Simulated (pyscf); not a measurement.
Concerted two-bond exchange: O=Nb(=O)–Cl + hydrogen chloride (HCl) → O=NbH=O + chlorine (Cl–Cl)

Gas phase, singlet surface, charge 0. Bonds broken: Nb2–Cl4, Cl5–H6. Bonds formed: Nb2–H6, Cl4–Cl5. Structures and frequencies: ωB97X-D3(BJ)/def2-SVP in PySCF.

Transition state (Å):

```xyz
6

O      1.9635     0.3036    -0.8629
Nb     0.7197    -0.0091     0.2455
O      0.9292     0.9686     1.6141
Cl    -2.6706    -1.3912    -0.7919
Cl    -0.6921    -1.9969     0.1938
H      0.8151    -1.9646     0.8125
```

One imaginary mode, 218i cm⁻¹; descent along it reached the two sides named, in the forms told below.

```csv
bond,change,reactant side (Å),saddle,product side
Nb2–Cl4,breaks,2.347,3.8,4.0
Cl5–H6,breaks,1.295,1.630,2.200
Nb2–H6,forms,3.0,2.038,1.856
Cl4–Cl5,forms,4.2,2.292,2.090
```

Electronic energies relative to the separated reactants (kJ/mol):

```tsv
level	barrier	reaction energy	reverse barrier
ωB97X-D3(BJ)/def2-TZVP	310.1	+365.9	-55.8
PBE/def2-TZVP	236.4	+330.4	-94.0
r²SCAN/def2-TZVP	258.6	+356.8	-98.2
B3LYP-D3(BJ)/def2-TZVP	265.6	+342.4	-76.8
PBE0-D3(BJ)/def2-TZVP	271.3	+349.4	-78.0
M06-2X/def2-TZVP	300.2	+351.0	-50.8
ωB97M-D3(BJ)/def2-TZVP	309.5	+348.7	-39.2
```

With ωB97M-D3(BJ)/def2-TZVP energies and thermal terms (ideal gas, 1 atm, RRHO with modes under 100 cm⁻¹ raised to 100, one conformer, R ln 2 for chiral ones without a mode under 150 cm⁻¹), in kJ/mol:

| T (K) | ΔH‡ | ΔG‡ | ΔH | ΔG |
|---|---|---|---|---|
| 298 | 305.2 | 348.1 | +343.9 | +344.4 |
| 600 | 305.1 | 391.9 | +343.0 | +345.4 |
| 900 | 306.7 | 434.9 | +343.2 | +346.6 |
| 1200 | 308.8 | 477.3 | +343.8 | +347.6 |

On the reactant side the descent ends in an adduct with a Cl–Nb contact, 100.9 kJ/mol under the separated species and 410.9 kJ/mol under the saddle at ωB97X-D3(BJ)/def2-TZVP. On the product side the descent ends in an adduct with a Cl–Nb contact, 65.2 kJ/mol under the separated species and 9.4 kJ/mol under the saddle at ωB97X-D3(BJ)/def2-TZVP. At all seven levels the saddle lies under the separated products, which points to a path from their complex (located at ωB97X-D3(BJ) alone), and parting the products costs more than the saddle. The energies are single points on the ωB97X-D3(BJ)/def2-SVP saddle; for the other functionals, without the complex's energy, they do not tell whether a barrier remains on the way back from it. This saddle turned up in a search for another step; its sides and bond changes are read from the two ends of the descent. One saddle was located; it need not be the lowest between these sides. Elements past Kr carry the def2 core potentials, without spin-orbit coupling.
